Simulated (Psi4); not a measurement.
**CH4OSi (SMILES CO[SiH]): B2PLYP/aug-cc-pVDZ (density fitting for correlation)**

What is the vertical electron affinity of CH4OSi at B2PLYP/aug-cc-pVDZ (density fitting for correlation)? 

Program for the calculation: Psi4 1.11.

2 further runs of the same task are left out: 2 set aside as unsound or not needed. Runs told in other sessions of the task aren't counted.

## 1. The system as given

The species is CH4OSi (7 atoms), meant as a singlet with charge 0. SMILES: `CO[SiH]`. Geometry: relaxed at PBE0-D4/def2-TZVP. This is one conformer, not always the lowest.

Bond lengths: C1–O2 1.410 Å, O2–Si3 1.639 Å, C1–H4 1.092 Å, C1–H5 1.095 Å, C1–H6 1.092 Å, Si3–H7 1.552 Å. Angles: C1–O2–Si3 130.6°, O2–C1–H4 109.2°, O2–C1–H5 110.9°, O2–C1–H6 109.2°, O2–Si3–H7 97.1°, H4–C1–H5 109.5°, H4–C1–H6 108.5°, H5–C1–H6 109.5°.

## 2. The energy at B2PLYP/aug-cc-pVDZ (density fitting for correlation)

calc.dat

```
memory 2.2 GB

molecule system {
  0 1
  C     -0.512400     0.485500    -0.338500
  O     -0.443200    -0.446500     0.717600
  Si     0.796900    -1.387300     1.229900
  H     -1.296400     0.180800    -1.035500
  H      0.443800     0.547500    -0.868700
  H     -0.769300     1.467500     0.065400
  H      1.841700    -0.915600     0.184100
  units angstrom
  symmetry c1
  no_reorient
  no_com
}

set {
  basis aug-cc-pVDZ
  reference rks
  puream true
  e_convergence 1e-09
  d_convergence 1e-08
  scf_type pk
  dft_radial_points 99
  dft_spherical_points 590
  num_frozen_docc 7
}

energy('b2plyp')
```

The run is started by

```console
$ psi4 -i calc.dat -o calc.out -n 1
```

calc.out, shortened:

```text
[...]
  Running in c1 symmetry.
[...]
  Nuclear repulsion =  101.069904478392957
[...]
  Multiplicity = 1
[...]
  Nalpha       = 16
  Nbeta        = 16
[...]
    Number of basis functions: 109
[...]
   @RKS iter   1:  -404.67203114479082   -5.45305e-01   5.34763e-03 ADIIS/DIIS
[...]
   @RKS iter  11:  -404.83264488283879   -2.16005e-12   2.60495e-09 DIIS
[...]
    Orbital Energies [Eh]
    ---------------------
    Doubly Occupied:
       1A    -67.278003     2A    -19.759372     3A    -10.681405
       4A     -5.660617     5A     -3.914915     6A     -3.912731
       7A     -3.908590     8A     -1.174533     9A     -0.804497
      10A     -0.612781    11A     -0.538652    12A     -0.535874
      13A     -0.468811    14A     -0.387132    15A     -0.385357
      16A     -0.274756
[...]
  @RKS Final Energy:  -404.83264488283879
   => Energetics <=
    Nuclear Repulsion Energy =            101.0699044783929565
    One-Electron Energy =                -758.7438363194346493
    Two-Electron Energy =                 270.2352555180664808
    DFT Exchange-Correlation Energy =     -17.3939685598635378
    Empirical Dispersion Energy =           0.0000000000000000
    VV10 Nonlocal Energy =                  0.0000000000000000
    Total Energy =                       -404.8326448828387925
[...]
 Multipole Moments:
 ------------------------------------------------------------------------------------
     Multipole            Electronic (a.u.)      Nuclear  (a.u.)        Total (a.u.)
 ------------------------------------------------------------------------------------
 L = 1.  Multiply by 2.5417464519 to convert [e a0] to [Debye]
 Dipole X            :         -8.9702035            8.9882933            0.0180898
 Dipole Y            :         35.9463642          -35.5287409            0.4176233
 Dipole Z            :        -36.9184466           36.4220144           -0.4964322
 Magnitude           :                                                    0.6489849
[...]
```

Wall time 19 s (1 thread of Intel Xeon 6975P-C (Granite Rapids), shared host); peak memory 0.98 GiB.

## 3. The doublet anion

ch4osi_ase.py

```python
import numpy as np
from ase.calculators.psi4 import Psi4
from ase import Atoms

a = Atoms(['C', 'O', 'Si', 'H', 'H', 'H', 'H'], positions=[
    [-0.512400, 0.485500, -0.338500],
    [-0.443200, -0.446500, 0.717600],
    [0.796900, -1.387300, 1.229900],
    [-1.296400, 0.180800, -1.035500],
    [0.443800, 0.547500, -0.868700],
    [-0.769300, 1.467500, 0.065400],
    [1.841700, -0.915600, 0.184100],
])
calc = Psi4(atoms=a, method='b2plyp', basis='aug-cc-pVDZ', memory='2200MB', num_threads=1, charge=-1, multiplicity=2, label='calc', reference='uks')
calc.psi4.set_options({'puream': True, 'e_convergence': 1e-09, 'd_convergence': 1e-08, 'scf_type': 'pk', 'dft_radial_points': 99, 'dft_spherical_points': 590, 'num_frozen_docc': 7, 'maxiter': 100})
a.calc = calc

print(f'energy: {a.get_potential_energy():.6f} eV')
```

The run is started by

```console
$ python ch4osi_ase.py
```

calc.dat, shortened:

```text
[...]
  Running in c1 symmetry.
[...]
  Nuclear repulsion =  101.069904478392957
[...]
  Multiplicity = 2
[...]
  Nalpha       = 17
  Nbeta        = 16
[...]
    Number of basis functions: 109
[...]
   @UKS iter   1:  -404.59416498322986   -4.67439e-01   5.99238e-03 DIIS/ADIIS
[...]
   @UKS iter  15:  -404.83423470052793   -3.97904e-12   4.93600e-09 DIIS
[...]
   @S^2 Observed:                7.587750918E-01
[...]
    Orbital Energies [Eh]
    ---------------------
    Alpha Occupied:
       1A    -67.040911     2A    -19.554986     3A    -10.522594
       4A     -5.425091     5A     -3.680585     6A     -3.678360
       7A     -3.674347     8A     -0.982235     9A     -0.636138
      10A     -0.426456    11A     -0.371780    12A     -0.364227
      13A     -0.277358    14A     -0.211129    15A     -0.198206
      16A     -0.071087    17A      0.030187
    Alpha Virtual:
      18A      0.112958    19A      0.136116    20A      0.144102
      21A      0.150083    22A      0.164873    23A      0.182879
      24A      0.192784    25A      0.212102    26A      0.223325
[...]
  @UKS Final Energy:  -404.83423470052793
   => Energetics <=
    Nuclear Repulsion Energy =            101.0699044783929565
    One-Electron Energy =                -765.1652866911895217
    Two-Electron Energy =                 276.7445418181077343
    DFT Exchange-Correlation Energy =     -17.4833943058390595
    Empirical Dispersion Energy =           0.0000000000000000
    VV10 Nonlocal Energy =                  0.0000000000000000
    Total Energy =                       -404.8342347005279294
  UHF NO Occupations:
  HONO-2 :   15  A 1.9997025
  HONO-1 :   16  A 1.9960493
[...]
 Multipole Moments:
 ------------------------------------------------------------------------------------
     Multipole            Electronic (a.u.)      Nuclear  (a.u.)        Total (a.u.)
 ------------------------------------------------------------------------------------
 L = 1.  Multiply by 2.5417464519 to convert [e a0] to [Debye]
 Dipole X            :         -0.8626912           -0.3626770           -1.2253682
 Dipole Y            :         -2.0479492            3.6121422            1.5641930
 Dipole Z            :          2.7995646           -4.0483827           -1.2488181
 Magnitude           :                                                    2.3468646
[...]
```

Standard output:

```text
energy: -11020.174122 eV
```

Run time: 33 s. Hardware: 1 thread of Intel Xeon 6975P-C (Granite Rapids), shared host; peak memory 1 GiB.

## 4. Results

At B2PLYP/aug-cc-pVDZ (density fitting for correlation), 7 core orbitals frozen:

```
                                                               quantity          value
                                           singlet CH4OSi: total energy  -404.97857 Eh
                      singlet CH4OSi: HOMO energy (SCF part's orbitals)       -7.48 eV
                      singlet CH4OSi: LUMO energy (SCF part's orbitals)       -0.91 eV
                    singlet CH4OSi: HOMO–LUMO gap (SCF part's orbitals)        6.56 eV
                                            doublet anion: total energy  -404.98393 Eh
doublet anion: HOMO energy (SCF part's orbitals) (highest over α and β)        0.82 eV
 doublet anion: LUMO energy (SCF part's orbitals) (lowest over α and β)        3.05 eV
                                                    doublet anion: ⟨S²⟩          0.759
                      vertical electron affinity (to the doublet anion)       0.146 eV
```

In words: At fixed nuclei the extra electron is bound by 0.15 eV (3.4 kcal/mol). With no_com the log's rotational constants are taken about the origin, not the centre of mass, so they aren't the molecule's. The HOMO (doublet anion) lies at positive energy, 0.82 eV, from the functional's self-interaction, a short basis or an electron that isn't bound; only total energies against the neutral tell.
